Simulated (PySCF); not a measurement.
## Atomic charges against the basis set

Species: N-methylpyrrole, C5H7N.
Atom-mapped SMILES: `[CH3:1][n:2]1[cH:3][cH:4][cH:5][cH:6]1` (hydrogens: H7, H8, H9 on C1; H10 on C3; H11 on C4; H12 on C5; H13 on C6)

PBE0 throughout (PySCF), one geometry, spherical d and f functions. Isolated species at its PBE0-D3(BJ)/def2-SVP geometry, gas phase. Atoms taken as equivalent share a column and are averaged.

Mulliken charges (e):

```tsv
basis	functions	C1	N2	C3/C6	C4/C5	H7/H8/H9	H10/H13	H11/H12
pcSseg-0	68	-0.356	-0.850	+0.083	-0.308	+0.245	+0.232	+0.229
cc-pVDZ	119	+0.031	-0.212	+0.060	-0.067	+0.060	+0.016	-0.008
pcSseg-1	137	-0.052	-0.600	+0.141	-0.185	+0.125	+0.099	+0.084
aug-cc-pVDZ	201	+0.831	-0.167	+0.283	+0.647	-0.162	-0.575	-0.444
cc-pVTZ	278	-0.206	+0.090	-0.142	-0.178	+0.104	+0.109	+0.113
IGLO-III	280	-0.332	+0.017	-0.039	-0.152	+0.131	+0.071	+0.080
pcSseg-2	314	+0.079	-0.232	+0.028	-0.075	+0.046	+0.039	+0.016
```

IAO charges (e):

| basis | functions | C1 | N2 | C3/C6 | C4/C5 | H7/H8/H9 | H10/H13 | H11/H12 |
| --- | --- | --- | --- | --- | --- | --- | --- | --- |
| pcSseg-0 | 68 | -0.312 | -0.067 | -0.121 | -0.221 | +0.156 | +0.148 | +0.150 |
| cc-pVDZ | 119 | -0.306 | -0.056 | -0.126 | -0.220 | +0.152 | +0.149 | +0.150 |
| pcSseg-1 | 137 | -0.303 | -0.062 | -0.127 | -0.222 | +0.153 | +0.151 | +0.151 |
| aug-cc-pVDZ | 201 | -0.315 | -0.057 | -0.132 | -0.227 | +0.156 | +0.155 | +0.156 |
| cc-pVTZ | 278 | -0.316 | -0.059 | -0.129 | -0.226 | +0.156 | +0.154 | +0.155 |
| IGLO-III | 280 | -0.317 | -0.060 | -0.131 | -0.228 | +0.157 | +0.156 | +0.156 |
| pcSseg-2 | 314 | -0.316 | -0.060 | -0.130 | -0.227 | +0.156 | +0.154 | +0.155 |

Some averages cover members that differ in this geometry, most widely: H7/H8/H9, Mulliken in aug-cc-pVDZ -0.206 to -0.078 e.

Question: Which scheme is steadiest as the basis changes?

Answer: Largest range over the bases for any column: IAO 0.01 e, Mulliken 1.19 e. IAO charges move least and Mulliken charges most, counted in e.

Question: How much do the charges still move between the two largest bases, IGLO-III and pcSseg-2?

Answer: At most, over all atoms: Mulliken 0.411 e, IAO 0.001 e.

Question: What do the same runs give for the total energy, the frontier levels and the dipole moment?

Answer: 
```json
{"basis": "pcSseg-0", "energy (Eh)": "-248.6266", "HOMO (eV)": "-6.06", "LUMO (eV)": "1.20", "μ (D)": "2.37"}
{"basis": "cc-pVDZ", "energy (Eh)": "-249.1998", "HOMO (eV)": "-5.85", "LUMO (eV)": "1.21", "μ (D)": "2.21"}
{"basis": "pcSseg-1", "energy (Eh)": "-249.1530", "HOMO (eV)": "-6.02", "LUMO (eV)": "0.97", "μ (D)": "2.28"}
{"basis": "aug-cc-pVDZ", "energy (Eh)": "-249.2124", "HOMO (eV)": "-6.04", "LUMO (eV)": "-0.08", "μ (D)": "2.16"}
{"basis": "cc-pVTZ", "energy (Eh)": "-249.2659", "HOMO (eV)": "-5.98", "LUMO (eV)": "0.95", "μ (D)": "2.14"}
{"basis": "IGLO-III", "energy (Eh)": "-249.2761", "HOMO (eV)": "-6.04", "LUMO (eV)": "0.72", "μ (D)": "2.17"}
{"basis": "pcSseg-2", "energy (Eh)": "-249.2726", "HOMO (eV)": "-6.05", "LUMO (eV)": "0.60", "μ (D)": "2.18"}
```

The dipole is fixed by the density alone, so its range of 0.23 D shows that the density itself changes with the basis, not only its division among atoms.

Wall time of the runs with 13 atoms in the input: PBE0/pcSseg-0 NMR shielding, 4.6 s; PBE0/cc-pVDZ NMR shielding, 9 s; PBE0/pcSseg-1 NMR shielding, 16 s; PBE0/aug-cc-pVDZ NMR shielding, 19 s; PBE0/IGLO-III NMR shielding, 30 s; PBE0/cc-pVTZ NMR shielding, 30 s; PBE0/pcSseg-2 NMR shielding, 40 s. They ran on one thread (processor not recorded). The times give a sense of scale, and aren't a controlled comparison.
